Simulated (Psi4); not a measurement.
# C3H3 (SMILES [CH]1C=C1) at UPBE/6-311++G(2d,2p) (sweep point 8)

Aim: the vertical ionisation energy of C3H3 at UPBE/6-311++G(2d,2p) (sweep point 8), from 2 runs. 

Program for the calculation: Psi4 1.11.

**1. Starting point**

C3H3 has 6 atoms, charge 0, and is taken as a doublet. As SMILES, `[CH]1C=C1`. Geometry: relaxed at PBE0-D4/def2-TZVP.

Bond lengths: C1–C2 1.451 Å, C1–C3 1.451 Å, C2–C3 1.307 Å, C1–H4 1.090 Å, C2–H5 1.077 Å, C3–H6 1.077 Å. Angles: C1–C2–C3 63.2°, C2–C1–C3 53.5°, C1–C3–C2 63.2°, C1–C2–H5 148.3°, C3–C2–H5 148.5°, C2–C1–H4 129.6°, C3–C1–H4 129.6°, C1–C3–H6 148.3°, C2–C3–H6 148.5°.

**2. The energy at UPBE/6-311++G(2d,2p) (sweep point 8)**

job.in reads:

```
memory 1.6 GB

molecule geom {
  0 2
  C     -0.672510    -0.511460    -0.389220
  C      0.569550     0.236690    -0.449260
  C      0.154530    -0.120620     0.737460
  H     -1.684210    -0.200530    -0.649440
  H      1.315420     0.727680    -1.051860
  H      0.317210    -0.131770     1.802310
  symmetry c1
}

set basis 6-311++G(2d,2p)
set reference uks
set puream true
set scf_type pk
set dft_radial_points 99
set dft_spherical_points 590
set maxiter 100

E, wfn = energy('pbe', return_wfn=True)
```

Launch:

```console
$ psi4 -i job.in -o job.out -n 1
```

job.out:

```text
[...]
  Running in c1 symmetry.
[...]
  Nuclear repulsion =   58.270541790479662
[...]
  Multiplicity = 2
[...]
  Nalpha       = 11
  Nbeta        = 10
[...]
    Number of basis functions: 111
[...]
   @UKS iter   1:  -115.41885394438678   -7.94809e-03   7.80924e-03 DIIS/ADIIS
[...]
   @UKS iter  10:  -115.83106265273989   -9.72024e-08   9.58889e-07 DIIS
[...]
   @S^2 Observed:                7.525952859E-01
[...]
    Orbital Energies [Eh]
    ---------------------
    Alpha Occupied:
       1A     -9.918185     2A     -9.917388     3A     -9.899726
       4A     -0.828120     5A     -0.531805     6A     -0.526813
       7A     -0.463967     8A     -0.358963     9A     -0.306532
      10A     -0.284596    11A     -0.132205
    Alpha Virtual:
      12A     -0.059936    13A     -0.006786    14A      0.004891
      15A      0.005709    16A      0.038610    17A      0.062737
      18A      0.067280    19A      0.069164    20A      0.086969
      21A      0.090494    22A      0.102138    23A      0.109978
      24A      0.115032    25A      0.123612    26A      0.157210
[...]
  @UKS Final Energy:  -115.83106265273989
   => Energetics <=
    Nuclear Repulsion Energy =             58.2705417904796619
    One-Electron Energy =                -269.7936172649616537
    Two-Electron Energy =                 112.8639299968470198
    DFT Exchange-Correlation Energy =     -17.1719171751049160
    Empirical Dispersion Energy =           0.0000000000000000
    VV10 Nonlocal Energy =                  0.0000000000000000
    Total Energy =                       -115.8310626527398881
[...]
 Multipole Moments:
 ------------------------------------------------------------------------------------
     Multipole            Electronic (a.u.)      Nuclear  (a.u.)        Total (a.u.)
 ------------------------------------------------------------------------------------
 L = 1.  Multiply by 2.5417464519 to convert [e a0] to [Debye]
 Dipole X            :          0.3942907           -0.0892078            0.3050829
 Dipole Y            :         -0.2213071            0.6838863            0.4625792
 Dipole Z            :          0.0712563            0.1747228            0.2459791
 Magnitude           :                                                    0.6062679
[...]
```

Wall time 35 s (1 thread of Intel Xeon at 2.70GHz, shared host); peak memory 0.63 GiB.

**3. The singlet cation**

c3h3.dat reads:

```
memory 1600 mb

molecule mol {
  1 1
  C     -0.672510    -0.511460    -0.389220
  C      0.569550     0.236690    -0.449260
  C      0.154530    -0.120620     0.737460
  H     -1.684210    -0.200530    -0.649440
  H      1.315420     0.727680    -1.051860
  H      0.317210    -0.131770     1.802310
  symmetry c1
}

set globals {
  basis 6-311++G(2d,2p)
  puream true
  scf_type pk
  dft_radial_points 99
  dft_spherical_points 590
}

energy_value, wavefunction = energy("pbe", return_wfn=True)
print_variables()
```

Launch:

```console
$ psi4 c3h3.dat c3h3.out -n 1
```

c3h3.out:

```text
[...]
  Running in c1 symmetry.
[...]
  Nuclear repulsion =   58.270541790479662
[...]
  Multiplicity = 1
[...]
  Nalpha       = 10
  Nbeta        = 10
[...]
    Number of basis functions: 111
[...]
   @RKS iter   1:  -115.34976880153278    6.11371e-02   5.86318e-03 DIIS/ADIIS
[...]
   @RKS iter   8:  -115.56305903073236   -2.36699e-07   9.25862e-07 DIIS
[...]
    Orbital Energies [Eh]
    ---------------------
    Doubly Occupied:
       1A    -10.239318     2A    -10.218708     3A    -10.217909
       4A     -1.127170     5A     -0.812305     6A     -0.791079
       7A     -0.740269     8A     -0.643145     9A     -0.589153
      10A     -0.569069
[...]
  @RKS Final Energy:  -115.56305903073236
   => Energetics <=
    Nuclear Repulsion Energy =             58.2705417904796619
    One-Electron Energy =                -263.7038591945882331
    Two-Electron Energy =                 106.7184241055516623
    DFT Exchange-Correlation Energy =     -16.8481657321754419
    Empirical Dispersion Energy =           0.0000000000000000
    VV10 Nonlocal Energy =                  0.0000000000000000
    Total Energy =                       -115.5630590307323615
[...]
 Multipole Moments:
 ------------------------------------------------------------------------------------
     Multipole            Electronic (a.u.)      Nuclear  (a.u.)        Total (a.u.)
 ------------------------------------------------------------------------------------
 L = 1.  Multiply by 2.5417464519 to convert [e a0] to [Debye]
 Dipole X            :          0.0506835           -0.0892078           -0.0385243
 Dipole Y            :         -0.4786752            0.6838863            0.2052111
 Dipole Z            :         -0.1264675            0.1747228            0.0482553
 Magnitude           :                                                    0.2142995
[...]
```

Run time: 20 s. Hardware: 1 thread of Intel Xeon at 2.70GHz, shared host; peak memory 0.63 GiB.

**4. Summary of results**

At UPBE/6-311++G(2d,2p) (sweep point 8):

| quantity | value |
| --- | --- |
| doublet C3H3: total energy | -115.83106 Eh |
| doublet C3H3: dipole moment | 1.54 D |
| doublet C3H3: HOMO energy (highest over α and β) | -3.60 eV |
| doublet C3H3: LUMO energy (lowest over α and β) | -1.81 eV |
| doublet C3H3: ⟨S²⟩ | 0.753 |
| singlet cation: total energy | -115.56306 Eh |
| singlet cation: HOMO energy | -15.49 eV |
| singlet cation: LUMO energy | -10.98 eV |
| singlet cation: HOMO–LUMO gap | 4.51 eV |
| vertical ionisation energy (to the singlet cation) | 7.293 eV |

**Reading.** The vertical ionisation energy comes to 7.29 eV (704 kJ/mol). 
